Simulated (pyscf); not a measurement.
9 organic steps of one kind (substitution at C, radical): barrier in kJ/mol, from the separated reactants or the lowest minimum found. Optimised with ωB97X-D3(BJ)/def2-SVP in PySCF. Functionals in def2-TZVP; the last column is ωB97M-D3(BJ)/def2-TZVP. Rows were drawn at random from the steps of this kind and element class whose saddle was verified and whose references are stable.

| step | PBE | PBE0-D3(BJ) | B3LYP-D3(BJ) | ωB97M-D3(BJ) |
|---|---|---|---|---|
| H₃C–CH₂–CH₃ + OH• → H₃C–OH + •H₂C–CH₃ | 109.3 | 151.6 | 144.8 | 167.0 |
| H₃C–CH₃ + H• → CH₄ + CH₃• | 123.8 | 141.9 | 132.6 | 154.9 |
| H₃C–CH(CH₃)–CH₃ + H• → CH₃• + H₃C–CH₂–CH₃ | 163.7 | 182.9 | 174.8 | 195.5 |
| F–CH(F)–Cl + H• → F–CH₂–F + Cl• | 122.6 | 147.1 | 135.3 | 164.6 |
| H₃C–OH + CH₃• → H₃C–CH₃ + OH• | 134.4 | 162.5 | 158.1 | 175.1 |
| •C≡N + CH₄ → H₃C–C≡N + H• | … | 77.5 | 90.2 | 89.8 |
| H₃C–SH + H• → CH₄ + SH• | … | 69.8 | 59.9 | 84.5 |
| H₃C–NH–CH₃ + CH₃• -> H₃C–CH₃ + H₃C–NH• | 146.9 | 174.8 | 171.3 | 189.3 |
| H₃C–O–CH₃ + CH₃• -> H₃C–CH₃ + H₃C–O• | 127.2 | 156.9 | 153.3 | 171.9 |

Q: Complete the blanks.

A: 
- •C≡N + CH₄ → H₃C–C≡N + H•, PBE: 73.6
- H₃C–SH + H• → CH₄ + SH•, PBE: 54.5

Differences from the last column (kJ/mol): PBE: mean -37.4, median -40.7, mean size 37.4, lower in 9 of 9; PBE0-D3(BJ): mean -14.2, median -14.6, mean size 14.2, lower in 9 of 9; B3LYP-D3(BJ): mean -19.1, median -20.8, mean size 19.2, lower in 8 of 9. PBE is closest for row 6 (16.1 kJ/mol apart) and farthest for row 1 (57.7 kJ/mol). PBE, r²SCAN and M06-2X carry no added dispersion term. The last column is a level with limits of its own. Each barrier is that of the saddle found. In row 1 the path down from the saddle on the reactant side ends in H₂O + •CH₂–CH₂–CH₃ (OH• has taken a hydrogen), not in propane + OH•, so that row is no plain substitution. Left out: the spin-orbit lowering of Cl, OH, SH.
